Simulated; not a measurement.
C6H7N can be A, `Cc1ccncc1`, or B, `N#CC1C=CCC1`.

Computed with an electronic-structure code on PBE0-D4/def2-TZVP structures; ΔE is electronic, products minus reactants. CCSD(T)/CBS adds triple-zeta CCSD(T) − MP2 to the extrapolated MP2 energy (def2 sets, frozen cores). Functionals use def2-TZVPP. B3LYP here is the variant with VWN-RPA as its local correlation; programs differ in this.

Which is lower in electronic energy at CCSD(T)/CBS, and by how much? (Best estimate.)

Computed: A, by 16.7 kcal/mol.

Give E(B) − E(A) in kcal/mol with B3LYP, PBE0-D4, LDA (SPW92), MP2/def2-TZVPP, CCSD(T)/def2-TZVPP, CCSD(T)/def2-SVP, B2PLYP. (An estimate is asked.)

The program gave: B3LYP 23.2, PBE0-D4 23.5, LDA (SPW92) 29.1, MP2/def2-TZVPP 18.0, CCSD(T)/def2-TZVPP 15.2, CCSD(T)/def2-SVP 15.4, B2PLYP 20.3. None reverses the order clearly.

Does the order hold for the free energy at 298.15 K (harmonic terms from PBE0-D4)? (Estimate.)

The calculation gave: Yes: G(B) − G(A) = +16.8 kcal/mol. Modes under 60 cm⁻¹, often nearly free rotors, make the harmonic entropy too high.

Largest T1 diagnostic: 0.012.

From BLYP to BHLYP (50 % exact exchange), in def2-TZVPP and without D4, E(B) − E(A) moves by −1.5 kcal/mol. At CCSD(T), def2-SVP lies −1.2 kcal/mol from the extrapolated value and def2-TZVPP −1.4 kcal/mol.

Wall times of runs on species here (14 atoms): PBE0-D4/def2-TZVPP single point (2 runs), 4.1 to 7.5 s each; PBE0-D4/def2-TZVP vibrational analysis (2 runs), 1.7 to 2.3 min each. They ran on one NVIDIA H100 GPU, with 2 threads of AMD EPYC 7R13. The hosts and some GPUs were shared, and the program was a development build.
